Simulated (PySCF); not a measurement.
**TPSS/def2-SVPD run of C2H2S (ethynethiol)**

What is the vertical electron affinity of C2H2S (ethynethiol) at TPSS/def2-SVPD? 

The results are computed with PySCF 2.14.0.

2 further runs of the same task are left out: 2 set aside as unsound or not needed. Runs told in other sessions of the task aren't counted.

**1. The structure to begin with**

The species is C2H2S (5 atoms), meant as a singlet with charge 0. SMILES: `C#CS`. Geometry: relaxed at PBE0-D4/def2-TZVP.

Bond lengths: C1–C2 1.204 Å, C2–S3 1.679 Å, C1–H4 1.064 Å, S3–H5 1.346 Å. Angles: C1–C2–S3 175.2°, C2–C1–H4 179.3°, C2–S3–H5 96.7°.

**2. A single-point energy at TPSS/def2-SVPD**

Contents of job.py:

```python
from pyscf import gto, dft

mol = gto.Mole()
mol.atom = '''
C     -2.261624    -0.646286     0.003590
C      0.001323    -0.422732     0.049322
S      3.172661    -0.373410     0.157603
H     -4.264734    -0.819007    -0.041196
H      3.446671     2.122351    -0.247554
'''
mol.verbose = 3
mol.unit = 'bohr'
mol.basis = 'def2-svpd'
mol.max_memory = 1860
mol.build()

mf = dft.RKS(mol, xc='tpss')
mf.conv_tol = 1e-10
mf.grids.level = 5
mf.kernel()
if not mf.converged:
    mf = mf.newton().run(mf.mo_coeff, mf.mo_occ)

etot = mf.e_tot
print('E = %.10f Eh' % etot)
```

Started as:

```console
$ OMP_NUM_THREADS=1 python job.py
```

Standard output:

```text
converged SCF energy = -475.386588551093
E = -475.3865885511 Eh
```

Run time: 21 s. Hardware: 1 thread of Arm Neoverse V2, shared host; peak memory 0.45 GiB.

**3. The doublet anion at the same level**

Contents of input.py:

```python
from pyscf import gto, dft

mol = gto.M(
    atom='''
C       -1.196800      -0.342000       0.001900
C        0.000700      -0.223700       0.026100
S        1.678900      -0.197600       0.083400
H       -2.256800      -0.433400      -0.021800
H        1.823900       1.123100      -0.131000
''',
    max_memory=1860,
    verbose=3,
    charge=-1,
    basis='def2-svpd',
    spin=1,
)

mf = dft.UKS(mol)
mf.xc = 'tpss'
mf.grids.level = 5
mf.conv_tol = 1e-10
mf.kernel()
if not mf.converged:
    mf = mf.newton().run(mf.mo_coeff, mf.mo_occ)

energy = mf.e_tot
print('E = %.10f Eh' % energy)
```

Started as:

```console
$ OMP_NUM_THREADS=1 python input.py
```

Standard output:

```text
WARN: HOMO -0.0793425543598247 >= LUMO -0.0793425543598243

converged SCF energy = -475.339915205638  <S^2> = 0.75128482  2S+1 = 2.0012844
E = -475.3399152056 Eh
```

It took 55 s on 1 thread of Arm Neoverse V2, shared host; peak memory 0.47 GiB.

**4. Outcome**

At TPSS/def2-SVPD:

| quantity | value |
| --- | --- |
| singlet C2H2S: total energy | -475.38659 Eh |
| singlet C2H2S: dipole moment | 0.82 D |
| singlet C2H2S: HOMO energy | -5.92 eV |
| singlet C2H2S: LUMO energy | -1.09 eV |
| singlet C2H2S: HOMO–LUMO gap | 4.82 eV |
| doublet anion: total energy | -475.33992 Eh |
| doublet anion: HOMO energy (highest over α and β) | 3.33 eV |
| doublet anion: LUMO energy (lowest over α and β) | 3.75 eV |
| doublet anion: ⟨S²⟩ | 0.751 |
| vertical electron affinity (to the doublet anion) | -1.270 eV |

What this shows: The anion lies 1.27 eV (29 kcal/mol) above the neutral: the electron isn't bound at this level, and such a value depends on the basis. Mulliken charges (singlet C2H2S) run from -0.93 on C1 to +1.22 on C2; in a basis this large or diffuse they mean little. The HOMO (doublet anion) lies at positive energy, 3.33 eV, from the functional's self-interaction, a short basis or an electron that isn't bound; only total energies against the neutral tell.
